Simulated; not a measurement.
in.yaml

```yaml
crystal:
  periodic: [false, false, false]
  atoms:
    - {symbol: O, position_ang: [0.000000, 0.000000, 0.000000]}
    - {symbol: H, position_ang: [0.000000, 0.000000, 2.689000]}
basis:
  gaussian: {orbitals: 6-31G}
magnetization: {spin_polarized: false, initial_magnetization: 1}
correlation: {active_space: {window: {electrons: 1, orbitals: 2}, states: [{multiplicity: 2, weights: [1, 1, 1, 1]}]}}
scf: {lower_state_search: light}
```

```sh
$ dft run in.yaml --threads 1 --pin off --events-out ev --progress --plain --max-ram 2393MiB
```

Output:

```
160 factors; integrals over basis functions are off by at most 2.5e-8 eV
mean field evaluation 1: about -2038.0499 eV, gradient 2.6e1 eV
mean field evaluation 2: about -2038.0498 eV, gradient 2.6e1 eV
mean field evaluation 4: about -2043.5405 eV, gradient 1.7e1 eV
mean field evaluation 8: about -2045.0088 eV, gradient 1.7e0 eV
mean field evaluation 16: about -2045.0141 eV, gradient 1.3e-6 eV
mean field evaluation 32: about -2045.0556 eV, gradient 2.6e-4 eV
mean field evaluation 64: about -2045.0556 eV, gradient 1.6e-2 eV
mean field evaluation 96: about -2029.4963 eV, gradient 6.0e1 eV
mean field -2045.05560653 eV, -75.1544073516 hartree, gradient 8.3e-7 eV, S^2 0.750000; 8 other end points of the search recorded, 0 dependent functions left out
reference -2045.05560653 eV, -75.1544073516 hartree; 5, 4 occupied and 6, 7 virtual orbitals, 160 factors
Error: 4 states are sought, and the space of determinants holds 2 states of this symmetry and spin
```

The run gave no result to rely on (stopped by an error).

Ran on 1 thread of Arm Neoverse V1, shared host: 0.12 s wall, 0.17 GiB peak host memory.
